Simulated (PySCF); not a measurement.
Ground-state electric properties of a mixed set of molecules.

All values: CAM-B3LYP/def2-SVPD (PySCF) at GFN2-xTB geometries, gas phase, one conformer each. Core orbitals are frozen in the response; Δα² is half the sum of the squared differences of the principal polarisabilities.

Question: Rank by HOMO energy, highest first.
A. `O=CNC1CC=CC1`
B. `Cc1cpcpc1C`
C. `s1c(C(C)C)cpc1`
D. `C=CC1=C[P@@H](=S)CC1`
E. `F[C]Cl` [singlet]
F. `C#CC/P=P\CC=C`

Answer: D (-7.73 eV), C (-7.87 eV), B (-8.02 eV), F (-8.14 eV), A (-8.70 eV), E (-9.36 eV).

Question: Rank by HOMO–LUMO gap, lowest first.
A. `C#CC/P=P\CC=C`
B. `C=C/C=C/NC(C)=O`
C. `O=CNC1CC=CC1`
D. `C=CC1=C[P@@H](=S)CC1`
E. `C#CC[P@](C)(=S)C=C`
F. `CC(C)c1pccs1`

Answer: A (6.64 eV), D (7.04 eV), B (7.47 eV), F (7.68 eV), E (8.09 eV), C (9.80 eV).

Question: Rank by polarisability anisotropy Δα, lowest first.
A. `[O:1]=[CH:2][NH:3][CH:4]1[CH2:5][CH:6]=[CH:7][CH2:8]1` with O1–C2–N3–C4 0°, C2–N3–C4–C5 122°, N3–C4–C5–C6 102°, C4–C5–C6–C7 11°, C6–C7–C8–C4 -12°, N3–C4–C8–C7 -102°
B. `F[C]Cl` [singlet]
C. `p1cpcc(C)c1C`
D. `[CH:1]#[C:2][CH2:3]/[P:4]=[P:5]\[CH2:6][CH:7]=[CH2:8]` with C2–C3–P4–P5 70°, P4–P5–C6–C7 90°, P5–C6–C7–C8 107°
E. `[CH3:1][CH:2]([CH3:3])[c:4]1[cH:5][p:6][cH:7][s:8]1` with C1–C2–C4–C5 62°
F. `[CH2:1]=[CH:2]/[CH:3]=[CH:4]/[NH:5][C:6]([CH3:7])=[O:8]` with C1–C2–C3–C4 180°, C3–C4–N5–C6 180°, C4–N5–C6–C7 -179°

Answer: B (2.05 Å³), A (3.16 Å³), E (6.50 Å³), D (7.60 Å³), C (10.03 Å³), F (14.56 Å³).

All values together:

```
              SMILES  formula  μ (D)  HOMO (eV)  LUMO (eV)  α (Å³)  Δα (Å³)  electrons  α per electron (Å³)
     C=C/C=C/NC(C)=O   C6H9NO   3.62      -7.33       0.14   14.61    14.56         60                0.244
        CC(C)c1cpcs1   C6H9PS   1.85      -7.87      -0.16   16.39     6.50         76                0.216
       C#CC/P=P\CC=C   C6H8P2   1.98      -8.14      -1.49   18.42     7.60         74                0.249
          Cc1cpcpc1C   C6H8P2   2.24      -8.02      -0.81   17.72    10.03         74                0.240
              F[C]Cl     CClF   1.30      -9.36      -1.72    4.24     2.05         32                0.133
        O=CNC1CC=CC1   C6H9NO   3.99      -8.70       1.10   11.62     3.16         60                0.194
C=CC1=C[P@@H](=S)CC1   C6H9PS   5.67      -7.73      -0.69   17.95    12.82         76                0.236
        CC(C)c1pccs1   C6H9PS   1.00      -7.83      -0.15   16.41     6.48         76                0.216
  C#CC[P@](C)(=S)C=C   C6H9PS   4.22      -7.78       0.31   17.08     6.56         76                0.225
```

Conformers: `[CH2:1]=[CH:2]/[CH:3]=[CH:4]/[NH:5][C:6]([CH3:7])=[O:8]` with C1–C2–C3–C4 180°, C3–C4–N5–C6 180°, C4–N5–C6–C7 -179°; `[CH3:1][CH:2]([CH3:3])[c:4]1[cH:5][p:6][cH:7][s:8]1` with C1–C2–C4–C5 62°; `[CH:1]#[C:2][CH2:3]/[P:4]=[P:5]\[CH2:6][CH:7]=[CH2:8]` with C2–C3–P4–P5 70°, P4–P5–C6–C7 90°, P5–C6–C7–C8 107°; `[O:1]=[CH:2][NH:3][CH:4]1[CH2:5][CH:6]=[CH:7][CH2:8]1` with O1–C2–N3–C4 0°, C2–N3–C4–C5 122°, N3–C4–C5–C6 102°, C4–C5–C6–C7 11°, C6–C7–C8–C4 -12°, N3–C4–C8–C7 -102°; `[CH2:1]=[CH:2][C:3]1=[CH:4][P@@H:5](=[S:6])[CH2:7][CH2:8]1` with C1–C2–C3–C4 172°, C3–C4–P5–S6 -134°, C4–P5–C7–C8 18°, P5–C7–C8–C3 -23°, C2–C3–C8–C7 -164°; `[CH3:1][CH:2]([CH3:3])[c:4]1[p:5][cH:6][cH:7][s:8]1` with C1–C2–C4–P5 -118°; `[CH:1]#[C:2][CH2:3][P@:4]([CH3:5])(=[S:6])[CH:7]=[CH2:8]` with C2–C3–P4–C5 -55°, C3–P4–C7–C8 127°.

Q: How closely does the mean polarisability follow the number of electrons in this set?

A: The correlation coefficient is 0.97; α per electron runs from 0.133 to 0.249 Å³.

Cost: 9 timed runs behind this (TDDFT CAM-B3LYP/def2-SVPD; inputs of 3 to 17 atoms) needed 1.8 s to 2.7 min of wall time each (median 54 s), on one thread of various Arm Neoverse and Intel Xeon processors (where recorded). Some hosts were shared, so the times are rough.
